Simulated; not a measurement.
Cost and result for the atomization energy of C6H10 (`CC1CC=CC1`) (16 atoms, 16 bonds).

Cartesian coordinates in Å:
```
C 0.016 1.706 0.899
C 0.037 0.636 -0.174
C 1.211 -0.355 -0.066
C 0.635 -1.632 -0.600
C -0.690 -1.578 -0.681
C -1.219 -0.254 -0.213
H 0.927 2.310 0.878
H -0.064 1.257 1.893
H -0.833 2.383 0.771
H 0.117 1.121 -1.153
H 2.095 -0.014 -0.613
H 1.525 -0.486 0.980
H 1.237 -2.500 -0.844
H -1.328 -2.394 -1.000
H -1.667 -0.354 0.785
H -1.999 0.155 -0.862
```

The species carries charge 0 and has multiplicity 1. Geometry: relaxed with PBE0-D4/def2-TZVP. Program: an electronic-structure code. All runs use 2 threads of an AMD EPYC 7R13 on a shared host and a share of an NVIDIA H100 80 GB. Times are those of one run each, without the atoms' runs, and a repeat can differ threefold. Electronic energies, without spin–orbit coupling; frozen cores. CCSD(T)/CBS adds CCSD(T) − MP2 in def2-TZVPP to the MP2 limit, and its time is that of the two runs behind it. T1 = 0.010. B3LYP takes the VWN-RPA correlation (the form of Gaussian; ORCA's B3LYP/G).

CCSD(T)/CBS is a level of theory with its own doubt, some kJ/mol a heavy atom from the limit and from the frozen cores, so smaller differences don't rank the functionals.

```csv
level,functions,wall time,atomization (kcal/mol),difference from CCSD(T)/CBS,per bond
CCSD(T)/def2-SVP,134,1.5 s,1561.0,-53.9,-3.4
revPBE-D4/def2-TZVPP,326,1.5 s,1619.4,4.5,0.3
PBE0-D4/def2-TZVPP,326,1.6 s,1634.7,19.8,1.2
BHLYP-D4/def2-TZVPP,326,1.6 s,1579.5,-35.4,-2.2
CAM-B3LYP-D4/def2-TZVPP,326,1.8 s,1623.3,8.4,0.5
B3LYP-D4/def2-TZVPP (with forces),326,2 s,1616.9,2.0,0.1
ωB97X-V/def2-TZVPP,326,2 s,1618.4,3.5,0.2
r2SCAN-D4/def2-TZVPP (with forces),326,2.1 s,1621.5,6.6,0.4
B2PLYP/def2-TZVPP,326,2.2 s,1601.9,-13.0,-0.8
ωB97M-V/def2-TZVPP (with forces),326,2.7 s,1621.0,6.1,0.4
MP2/def2-QZVPP,642,3.2 s,1623.5,8.6,0.5
CCSD(T)/def2-TZVPP,326,5.5 s,1581.4,-33.5,-2.1
CCSD(T)/CBS(def2),–,8.7 s,1614.9,0.0,0.0
```

From r2SCAN to r2SCAN0 (25 % exact exchange), in def2-TZVPP and without D4, the atomization energy moves by −14.9 kcal/mol: exact exchange takes away binding that semilocal exchange gives to molecules. At CCSD(T), def2-SVP lies −53.9 kcal/mol from the extrapolated value and def2-TZVPP −33.4 kcal/mol: correlation converges slowly with the basis, and small sets miss more of it in the bonded molecule than in its fragments. The D4 term adds +12.9 kcal/mol with B3LYP and +6.8 kcal/mol with PBE0; it sums over pairs of atoms, weighted by their polarisabilities, and B3LYP, whose exchange is more repulsive, gets the larger term.
